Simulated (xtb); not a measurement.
# GFN2-xTB run of C3H5F2 (SMILES C[CH]C(F)F)

Aim: the vertical ionisation energy of C3H5F2 at GFN2-xTB, from 2 runs. 

The results are computed with xtb 6.7.1.

8 further runs of the same task are left out: 8 set aside as unsound or not needed.

### 1 Starting point

C3H5F2: 10 atoms, total charge 0, spin state doublet. As SMILES, `C[CH]C(F)F`. The coordinates come from a GFN2-xTB relaxation. This is one conformer, not always the lowest.

Bond lengths: C1–C2 1.471 Å, C2–C3 1.472 Å, C3–F4 1.385 Å, C3–F5 1.357 Å, C1–H6 1.090 Å, C1–H7 1.098 Å, C1–H8 1.088 Å, C2–H9 1.075 Å, C3–H10 1.103 Å. Some angles: C1–C2–C3 121.1°, C2–C3–F4 112.0°, C2–C3–F5 111.7°, F4–C3–F5 104.7°, C1–C2–H9 120.9°, C3–C2–H9 117.3°, C2–C1–H6 111.3°, C2–C1–H7 110.8°, C2–C1–H8 110.8°, C2–C3–H10 114.0°.

### 2 Energy and forces at GFN2-xTB

.CHRG reads:

```
0
```

.UHF reads:

```
1
```

in.coord reads:

```
$coord angs
    -1.2828000    -0.3097400     0.1642800  C
     0.0731900     0.0843300     0.5756800  C
     1.1221700     0.3493200    -0.4219000  C
     1.7711300    -0.8094400    -0.8139200  F
     2.1041000     1.1401200     0.0799300  F
    -1.5804400     0.1968500    -0.7537100  H
    -1.3321300    -1.3880200    -0.0371600  H
    -2.0021000    -0.0988300     0.9527300  H
     0.3770400     0.0226000     1.6052300  H
     0.7498400     0.8128100    -1.3511500  H
$end
```

Started as:

```console
$ xtb in.coord --json --grad --gfn 2 > out.txt 2> xtb.err
```

Standard output:

```text
* xtb version 6.7.1
[...]
          :  # basis functions                  25          :
[...]
          :  # electrons                        31          :
[...]
          :  Hamiltonian                  GFN2-xTB          :
[...]
          :  net charge                          0          :
          :  unpaired electrons                  1          :
[...]
   *** convergence criteria satisfied after 9 iterations ***
[...]
         ::                     SUMMARY                     ::
         :::::::::::::::::::::::::::::::::::::::::::::::::::::
         :: total energy             -18.359742175994 Eh    ::
         :: gradient norm              0.000718758274 Eh/a0 ::
         :: HOMO-LUMO gap             10.518930800836 eV    ::
         ::.................................................::
         :: SCC energy               -18.499659341640 Eh    ::
         :: -> isotropic ES            0.030382857652 Eh    ::
         :: -> anisotropic ES         -0.000190376293 Eh    ::
         :: -> anisotropic XC         -0.005370694447 Eh    ::
         :: -> dispersion             -0.003980256428 Eh    ::
         :: repulsion energy           0.139917165645 Eh    ::
         :: add. restraining           0.000000000000 Eh    ::
         :: total charge              -0.000000000000 e     ::
         :::::::::::::::::::::::::::::::::::::::::::::::::::::
[...]
        16        1.0000           -0.3506962              -9.5429 (HOMO)
        17                          0.0358674               0.9760 (LUMO)
[...]
     #   Z          covCN         q      C6AA      α(0)
     1   6 C        3.753    -0.107    22.599     6.779
     2   6 C        2.886    -0.075    29.862     8.959
     3   6 C        3.468     0.302    17.745     6.325
     4   9 F        0.785    -0.241    11.672     4.036
     5   9 F        0.787    -0.227    11.522     4.010
     6   1 H        0.925     0.061     2.189     2.314
     7   1 H        0.923     0.085     1.925     2.170
     8   1 H        0.925     0.068     2.102     2.267
     9   1 H        0.926     0.072     2.060     2.245
    10   1 H        0.923     0.061     2.190     2.314
[...]
     #   Z sym  total        # sym  WBO       # sym  WBO       # sym  WBO
 ---------------------------------------------------------------------------
     1   6 C    3.995 --     2 C    1.120     8 H    0.970     6 H    0.968
                             7 H    0.918
     2   6 C    3.306 --     1 C    1.120     3 C    1.043     9 H    0.969
     3   6 C    3.852 --     2 C    1.043     5 F    0.945    10 H    0.943
                             4 F    0.903
     4   9 F    1.022 --     3 C    0.903
     5   9 F    1.042 --     3 C    0.945
     6   1 H    0.996 --     1 C    0.968
     7   1 H    0.989 --     1 C    0.918
     8   1 H    0.995 --     1 C    0.970
     9   1 H    0.995 --     2 C    0.969
    10   1 H    0.996 --     3 C    0.943
 ---------------------------------------------------------------------------
[...]
molecular dipole:
                 x           y           z       tot (Debye)
 q only:       -1.340       0.012       0.076
   full:       -1.434       0.023       0.009       3.644
molecular quadrupole (traceless):
[...]
          | TOTAL ENERGY              -18.359742175994 Eh   |
          | GRADIENT NORM               0.000718758274 Eh/α |
          | HOMO-LUMO GAP              10.518930800836 eV   |
           -------------------------------------------------
[...]
```

Standard error:

```text
normal termination of xtb
```

It took 0.029 s on 1 thread of Intel Xeon 6975P-C (Granite Rapids), shared host.

### 3 The singlet cation

input.xyz reads:

```xyz
10

C     -1.28280    -0.30974     0.16428
C      0.07319     0.08433     0.57568
C      1.12217     0.34932    -0.42190
F      1.77113    -0.80944    -0.81392
F      2.10410     1.14012     0.07993
H     -1.58044     0.19685    -0.75371
H     -1.33213    -1.38802    -0.03716
H     -2.00210    -0.09883     0.95273
H      0.37704     0.02260     1.60523
H      0.74984     0.81281    -1.35115
```

Started as:

```console
$ xtb input.xyz --gfn 2 -c 1 --json --grad --parallel 1 | tee input.out
```

Standard output, cut to the lines that bear on the results:

```text
* xtb version 6.7.1
[...]
          :  # basis functions                  25          :
[...]
          :  # electrons                        30          :
[...]
          :  Hamiltonian                  GFN2-xTB          :
[...]
          :  net charge                          1          :
          :  unpaired electrons                  0          :
[...]
   *** convergence criteria satisfied after 11 iterations ***
[...]
         ::                     SUMMARY                     ::
         :::::::::::::::::::::::::::::::::::::::::::::::::::::
         :: total energy             -17.861645833908 Eh    ::
         :: gradient norm              0.089479397101 Eh/a0 ::
         :: HOMO-LUMO gap              1.078814174337 eV    ::
         ::.................................................::
         :: SCC energy               -18.001562999554 Eh    ::
         :: -> isotropic ES            0.149120635801 Eh    ::
         :: -> anisotropic ES         -0.011266827430 Eh    ::
         :: -> anisotropic XC         -0.001815349874 Eh    ::
         :: -> dispersion             -0.003192955540 Eh    ::
         :: repulsion energy           0.139917165645 Eh    ::
         :: add. restraining           0.000000000000 Eh    ::
         :: total charge               1.000000000000 e     ::
         :::::::::::::::::::::::::::::::::::::::::::::::::::::
[...]
        15        2.0000           -0.6791082             -18.4795 (HOMO)
        16                         -0.6394625             -17.4007 (LUMO)
[...]
molecular dipole:
                 x           y           z       tot (Debye)
 q only:       -1.723      -0.276       0.307
   full:       -1.862      -0.225       0.327       4.839
molecular quadrupole (traceless):
[...]
          | TOTAL ENERGY              -17.861645833908 Eh   |
          | GRADIENT NORM               0.089479397101 Eh/α |
          | HOMO-LUMO GAP               1.078814174337 eV   |
           -------------------------------------------------
[...]
```

Standard error:

```text
normal termination of xtb
```

It took 0.029 s on 1 thread of Intel Xeon 6975P-C (Granite Rapids), shared host.

### 4 What came out

Level: GFN2-xTB.

| quantity | value |
| --- | --- |
| doublet C3H5F2: total energy | -18.35974 Eh |
| doublet C3H5F2: dipole moment | 3.64 D |
| doublet C3H5F2: HOMO energy (partly filled) | -9.54 eV |
| doublet C3H5F2: LUMO energy | 0.98 eV |
| doublet C3H5F2: dispersion energy | -10.45 kJ/mol |
| doublet C3H5F2: largest force on an atom | 0.023 eV/Å |
| doublet C3H5F2: mean polarisability (D4 model) | 41.4 bohr³ |
| singlet cation: total energy | -17.86165 Eh |
| singlet cation: HOMO energy | -18.48 eV |
| singlet cation: LUMO energy | -17.40 eV |
| singlet cation: HOMO–LUMO gap | 1.08 eV |
| singlet cation: dispersion energy | -8.38 kJ/mol |
| singlet cation: largest force on an atom | 2.913 eV/Å |
| singlet cation: mean polarisability (D4 model) | 37.4 bohr³ |
| vertical ionisation energy (to the singlet cation) | 13.554 eV |

What this shows: The vertical ionisation energy comes to 13.55 eV (313 kcal/mol). Only the singlet of the ionised species was computed; a triplet could lie lower. No empirical shift is applied, and without it xTB methods put this difference several eV too high. Mulliken charges (doublet C3H5F2) run from -0.24 on F4 to +0.30 on C3.
